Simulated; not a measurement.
Basis-set extrapolation for C3H8S2, SMILES `CSCCS` (PBE0-D4/def2-TZVP geometry, frozen core). Multiplicity 1, RHF reference.

|  | def2-TZVPP | def2-QZVPP |
| --- | --- | --- |
| HF | -913.384972 | -913.413311 |
| MP2 correlation | -0.886695 | -0.951879 |
| CCSD(T) correlation | -0.991828 | not run |

Energies in hartree. Use E(X) = E(∞) + A·exp(−7.88·√X) for Hartree–Fock and E(X) = E(∞) + B·X^(−2.97) for correlation, with X = 3 and 4, and add CCSD(T) minus MP2 of the smaller set to the MP2 limit.

Question: What is the CCSD(T) energy at the basis-set limit?

Answer: HF limit: -913.413311 + (-0.028339) × 0.13774 = -913.41721. MP2 limit: -0.951879 + (-0.065184) × 0.74074 = -1.00016. Higher-order term: -0.991828 − (-0.886695) = -0.10513. Total: -914.52250 hartree, 382.5 kJ/mol below CCSD(T)/def2-TZVPP.

Wall-clock times of runs on this molecule (13 atoms): PBE0-D4/def2-TZVPP single point, 1.9 s; PBE0-D4/def2-TZVP vibrational analysis, 1.7 min. They ran on 4 threads of AMD EPYC 9R45. The hosts were shared, and the program was a development build.
